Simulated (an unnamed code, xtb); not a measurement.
## Ligand exchange: C3H8 + SiH2(SiH3)F → C2H8Si + SiH2(CH3)F

Species: C3H8 (propane) `CCC`, singlet; SiH2(SiH3)F, singlet; C2H8Si `CC[SiH3]`, singlet; SiH2(CH3)F, singlet. The partners trade CH3 for SiH3: C–CH3 and Si–SiH3 bonds give way to C–SiH3 and Si–CH3.

Shapes, held fixed at every level: PBE0-D4/def2-TZVP. Programs: unnamed code, xtb 6.7.1. The zero-point and thermal change to 298 K, harmonic and unscaled (PBE0-D4/def2-TZVP), is -4.2 kJ/mol.

Estimate ΔH(298 K) of this reaction.

The highest level, CCSD(T)/CBS estimate, gives ΔH(298 K) = -52.1 kJ/mol; the levels span -58.1 to -9.4. The column of differences is taken from that level and isn't an error. No measured value is set beside it here. The CBS estimate extrapolates MP2 from def2-TZVPP and def2-QZVPP and adds CCSD(T) − MP2 in the triple-zeta set, cores frozen. Core time is wall time times threads, on shared x86 and Arm servers, and rough.

```tsv
level	kind	ΔH(298 K) (kJ/mol)	less CCSD(T)/CBS estimate	core time (sum over the molecules)
GFN1-xTB	semi-empirical	-9.4	+42.7	–
HF/def2-TZVPP	Hartree–Fock	-51.4	+0.7	–
SPW92/def2-TZVPP	LDA	-42.5	+9.6	10 s
BHLYP-D4/def2-TZVPP	global hybrid	-51.9	+0.2	18 s
PBE0-D4/def2-TZVPP	global hybrid	-44.3	+7.8	17 s
wB97M-V/def2-TZVPP	range-separated hybrid	-58.1	-6.0	66 s
MP2/def2-SVP	perturbation theory	-48.6	+3.5	–
CCSD(T)/def2-SVP	coupled cluster or CI	-39.9	+12.2	14 s
CCSD(T)/CBS estimate	coupled cluster or CI	-52.1	0.0	7.8 min
```

Timing: on 1 to 2 threads of various AMD EPYC and Intel Xeon processors (where recorded), plus one NVIDIA H100 GPU for one of the runs. Some hosts and some GPUs were shared with other jobs. The unnamed code was a development build.
